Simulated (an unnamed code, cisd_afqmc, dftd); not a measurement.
System: CH3, charge 0, doublet. CH3 (SMILES [CH3], doublet).
B3LYP-D3(BJ)/def2-TZVP minimum from the unnamed code:
```
C
H 1 1.0789
H 1 1.0789 2 120.00
H 1 1.0789 2 120.00 3 -180.00
```
Charge 0, spin multiplicity 2.

Quantity: enthalpy of formation at 298 K (by atomisation, with harmonic B3LYP-D3(BJ) thermal terms and the atoms' measured values of the G2/97 table; no spin-orbit terms), in kcal/mol. Radicals and triplets start from unrestricted determinants; spin-orbit coupling is neglected. Cores are frozen in correlated methods. Rows without X2C or -DK are non-relativistic. AFQMC/CISD: phaseless, guided by CISD from CCSD amplitudes; bars are statistical, one sigma. Outlying blocks are dropped, and bars are widened where a walk drifts. Over all cases where full CI ran beside it in this data, AFQMC minus full CI had a median of +0.1 mEh and passed +0.4 mEh in a tenth of the cases. CBS(X,Y): correlation extrapolated as X^-3, Hartree-Fock from the larger set (Q,5: extrapolated as (X+1)exp(-9√X)). A bracket is a step between two methods taken in the basis named. Functionals run without relativity, which enters their misses. '+ core + X2C': CCSD(T) terms for core correlation (cc-pwCVTZ) and scalar relativity (cc-pVTZ-DK). Full CI freezes restricted core orbitals, also for open shells; the composite that ends in it estimates full CI at the basis-set limit. For partners of very few electrons the exact lower level stands in for a higher one.

Measured: 35.0 kcal/mol, 146.5 kJ/mol (Active Thermochemical Tables 1.112 (ions: stationary electron), as tabulated in the package chemicals); atomic spin-orbit terms, which the calculations lack, would raise the computed values.

```json
[
 {"level": "HF/cc-pVDZ", "program": "unnamed code", "enthalpy of formation at 298 K (kcal/mol)": "104.7", "error against that value": "69.7"},
 {"level": "r2SCAN/def2-TZVPD", "program": "unnamed code", "enthalpy of formation at 298 K (kcal/mol)": "32.0", "error against that value": "-3.0"},
 {"level": "PBE0-D4/def2-TZVPD", "program": "unnamed code + dftd4", "enthalpy of formation at 298 K (kcal/mol)": "34.6", "error against that value": "-0.4"},
 {"level": "MP2/aug-cc-pVQZ", "program": "unnamed code", "enthalpy of formation at 298 K (kcal/mol)": "39.0", "error against that value": "4.0"},
 {"level": "CCSD/CBS(aug-cc-pVTZ,aug-cc-pVQZ)", "program": "unnamed code", "enthalpy of formation at 298 K (kcal/mol)": "37.6", "error against that value": "2.6"},
 {"level": "CCSD(T)/cc-pVTZ", "program": "unnamed code", "enthalpy of formation at 298 K (kcal/mol)": "41.0", "error against that value": "6.0"},
 {"level": "CCSD(T)/cc-pVQZ", "program": "unnamed code", "enthalpy of formation at 298 K (kcal/mol)": "37.7", "error against that value": "2.7"},
 {"level": "CCSDT(Q)/aug-cc-pVDZ", "program": "unnamed code", "enthalpy of formation at 298 K (kcal/mol)": "53.1", "error against that value": "18.1"},
 {"level": "CCSDT(Q)/cc-pVDZ", "program": "unnamed code", "enthalpy of formation at 298 K (kcal/mol)": "55.5", "error against that value": "20.5"},
 {"level": "AFQMC/CISD/aug-cc-pVDZ", "program": "cisd_afqmc", "enthalpy of formation at 298 K (kcal/mol)": "52.9 ± 0.1", "error against that value": "17.9"},
 {"level": "AFQMC/CISD/cc-pVTZ", "program": "cisd_afqmc", "enthalpy of formation at 298 K (kcal/mol)": "40.6 ± 0.2", "error against that value": "5.6"},
 {"level": "CCSD(T)/CBS(cc-pVQZ,cc-pV5Z) + [AFQMC/CISD - CCSD(T)]/cc-pVTZ + core + X2C", "program": "unnamed code + cisd_afqmc", "enthalpy of formation at 298 K (kcal/mol)": "34.6 ± 0.2", "error against that value": "-0.4"},
 {"level": "CCSD(T)/CBS(cc-pVQZ,cc-pV5Z) + [CCSDT(Q) - CCSD(T)]/cc-pVTZ + [FCI - CCSDT(Q)]/cc-pVDZ + core + X2C", "program": "unnamed code", "enthalpy of formation at 298 K (kcal/mol)": "35.0", "error against that value": "0.0"},
 {"level": "CCSD(T)/CBS(cc-pVQZ,cc-pV5Z) + [CCSDT(Q) - CCSD(T)]/cc-pVQZ + [FCI - CCSDT(Q)]/cc-pVDZ + core + X2C", "program": "unnamed code", "enthalpy of formation at 298 K (kcal/mol)": "35.0", "error against that value": "0.0"}
]
```
